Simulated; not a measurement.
# Volume per atom of B (model structure, started from the hcp type, P6₃/mmc, No. 194, 2 atoms in the cell) at several levels of theory

No measured value is used here. On relaxation the close packing is lost: the cell becomes a stack of flat triangular boron sheets, with a near 1.71 Å at every level and c of 8.96 Å under PBE, 7.00 Å under PBEsol and 7.52 Å under r²SCAN. The volumes differ mainly through the spacing of these weakly bound sheets.

```csv
level (code),value (Å³/atom)
PBE,11.36
PBEsol,8.84
PBE-D3(BJ),[?]
r²SCAN,9.47
```

### Question
What belongs in the gaps?

### Answer

- PBE-D3(BJ), value (Å³/atom): 8.50

The program's density-functional and Hartree–Fock values are scalar-relativistic unless marked +SOC, with PAW data made under PBE.

A model structure was made by putting elements into a prototype or built by hand; it is no filed structure, need not be a known phase, and can be a saddle point held by its symmetry.
